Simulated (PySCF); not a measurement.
Species: 4-methyl-1-pentene, C6H12.
Cartesian coordinates in Å at the PBE0-D3(BJ)/def2-SVP level; atoms count from 1:
```xyz
18
C6H12 angstrom
C     -2.7575   -0.3153    0.1808
C     -1.7095    0.4921    0.3505
C     -0.5052    0.5578   -0.5328
C      0.8198    0.2896    0.1966
C      0.8555   -1.1095    0.7999
C      2.0028    0.5204   -0.7346
H     -2.8045   -1.0167   -0.6588
H     -3.6071   -0.3054    0.8691
H     -1.7056    1.1762    1.2102
H     -0.6147   -0.1544   -1.3698
H     -0.4532    1.5651   -0.9857
H      0.8927    1.0201    1.0250
H      1.7997   -1.2883    1.3365
H      0.7701   -1.8751    0.0103
H      0.0251   -1.2691    1.5038
H      1.9988    1.5408   -1.1493
H      2.9602    0.3729   -0.2113
H      1.9762   -0.1840   -1.5828
```

Method used: PySCF 2.14.0, density-fitted response routines, TDDFT wB97X-D/def2-SVPD, vertical, gas phase, core orbitals frozen in the response.

Transition dipole moments from the ground state, in atomic units and in the frame of the coordinates above (overall signs are arbitrary), for the states with f of 0.002 or more among the lowest 10:

```csv
state,E (eV),μx,μy,μz
S1,7.376,1.404,0.699,0.005
S2,7.546,-0.235,0.313,-0.210
S5,8.418,-0.145,0.201,-0.288
S6,8.626,0.084,-0.068,0.044
S8,9.171,-0.151,-0.056,-0.003
S9,9.298,-0.215,0.099,-0.147
S10,9.321,-0.064,-0.179,-0.040
```

What oscillator strength does each state have?

f = (2/3) ΔE |μ|² with ΔE in hartree (27.2114 eV).

```json
{"state": "S1", "|μ|² (au)": "2.459", "|μ| (D)": "3.99", "f": "0.444"}
{"state": "S2", "|μ|² (au)": "0.197", "|μ| (D)": "1.13", "f": "0.036"}
{"state": "S5", "|μ|² (au)": "0.144", "|μ| (D)": "0.96", "f": "0.030"}
{"state": "S6", "|μ|² (au)": "0.014", "|μ| (D)": "0.30", "f": "0.003"}
{"state": "S8", "|μ|² (au)": "0.026", "|μ| (D)": "0.41", "f": "0.006"}
{"state": "S9", "|μ|² (au)": "0.078", "|μ| (D)": "0.71", "f": "0.018"}
{"state": "S10", "|μ|² (au)": "0.038", "|μ| (D)": "0.49", "f": "0.009"}
```

Which bond between heavy atoms lies closest to the direction of the S1 transition dipole?

C1–C2, at 13° from it; next C4–C6 at 40°.

What angle do the transition dipoles of S1 and S5 make?

|cos θ| = |μa·μb| / (|μa| |μb|) = 0.11, so θ ≈ 84° (taken between 0 and 90°, since the signs are arbitrary).

What peak molar absorption coefficient would the strongest computed level give as a lone Gaussian band 0.4 eV wide at half height?

ε(max) = 2.175×10⁸ f / FWHM, with the width in cm⁻¹. S1: 2.175×10⁸ × 0.4444 / 3226 ≈ 30000 L mol⁻¹ cm⁻¹.

The vertical ionisation energy (ΔSCF) is 9.49 eV, 0.17 eV above S10.

One conformer stands for the species.

The TDDFT wB97X-D/def2-SVPD run behind this (18 atoms in its input) took 74 s on one thread of Arm Neoverse V1, with a peak memory of 0.91 GiB. The host was shared with other jobs.
